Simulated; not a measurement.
Input file for the program: R-PBE/def2-TZVPPD on C2H6O (SMILES CCO). Files ending in .json are basis or fitting sets from the Basis Set Exchange.

Input:
```yaml
crystal:
  periodic: [false, false, false]
  atoms:
    - {symbol: C, position_ang: [0.73677077, 0.99189496, 3.54321235]}
    - {symbol: C, position_ang: [0.41917329, -0.47204467, 3.30951662]}
    - {symbol: O, position_ang: [-0.56702561, -0.66579312, 2.28080439]}
    - {symbol: H, position_ang: [1.51051742, 1.09309887, 4.30699904]}
    - {symbol: H, position_ang: [-0.14586820, 1.53481514, 3.89224196]}
    - {symbol: H, position_ang: [1.09270810, 1.46150166, 2.62577385]}
    - {symbol: H, position_ang: [1.29885698, -1.00966442, 2.95675734]}
    - {symbol: H, position_ang: [0.07781812, -0.95483020, 4.23009228]}
    - {symbol: H, position_ang: [-1.35702768, -0.15835797, 2.50116858]}
basis:
  gaussian:
    orbitals: def2-TZVPPD.json
hamiltonian:
  xc: {name: PBE}
scf: {lower_state_search: off}
```

It printed:

```
WARN dft: RAYON_NUM_THREADS=1 ignored (pool sized by the plan → 1); use --threads N
Functional definition: PBE
these checks for a lower state are left out or cut short: stability, starts, cluster_reference, orbital_swaps, neighbouring_geometries, increment
integrals: 0.08 GiB planned
886 factors; their error is unknown
mean field: 0.89 GiB planned
mean field evaluation 1: about -4204.2051 eV, gradient 7.2e1 eV
mean field evaluation 2: about -4174.0282 eV, gradient 1.4e2 eV
mean field evaluation 4: about -4215.0554 eV, gradient 1.3e1 eV
mean field evaluation 8: about -4215.3520 eV, gradient 2.1e-1 eV
mean field evaluation 16: about -4215.3184 eV, gradient 7.2e-5 eV
mean field -4215.31835763 eV, -154.9100923975 hartree, gradient 4.5e-6 eV, S^2 0.000000; 0 other end points of the search recorded, 0 dependent functions left out
reference -4215.31840513 eV, -154.9100941431 hartree; 13, 13 occupied and 203, 203 virtual orbitals, 886 factors
Total energy: -4215.31840513 eV, -154.9100941431 hartree
Checks for a lower state left out: stability, starts, cluster_reference, orbital_swaps, neighbouring_geometries, increment
```

The run converged.

Cost: very roughly 1.8 core-seconds.
